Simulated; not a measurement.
Job for the program: R-PBE/def2-TZVPPD on SiH4 (SMILES [SiH4]) with ghost functions, monomers drawn apart or pushed together. Files ending in .json are basis or fitting sets from the Basis Set Exchange.

Input:
```yaml
crystal:
  periodic: [false, false, false]
  atoms:
    - {symbol: Si, position_ang: [-0.11372650, 0.34635933, 0.25170493]}
    - {symbol: H, position_ang: [1.22810016, 0.62145495, 0.80930205]}
    - {symbol: H, position_ang: [-0.01520119, 0.24655025, -1.22423471]}
    - {symbol: H, position_ang: [-1.03985490, 1.44551966, 0.60097186]}
    - {symbol: H, position_ang: [-0.62711920, -0.93334844, 0.78729461]}
basis:
  gaussian:
    orbitals: def2-TZVPPD.json
    ghost_atoms:
      - {symbol: C, position_ang: [-0.34575813, 0.71311695, 5.24918522]}
      - {symbol: C, position_ang: [0.15942718, -0.48495638, 5.26386158]}
      - {symbol: C, position_ang: [0.66447223, -1.68227246, 5.26561331]}
      - {symbol: H, position_ang: [0.28083200, 1.58606269, 5.10709957]}
      - {symbol: H, position_ang: [-1.40926168, 0.87780387, 5.37761382]}
      - {symbol: H, position_ang: [0.75609795, -2.25161323, 4.34774475]}
      - {symbol: H, position_ang: [1.00877071, -2.14838426, 6.18143717]}
hamiltonian:
  xc: {name: PBE}
scf: {lower_state_search: off}
```

### Question
Predict the final total energy.

### Answer
-291.7217 hartree.
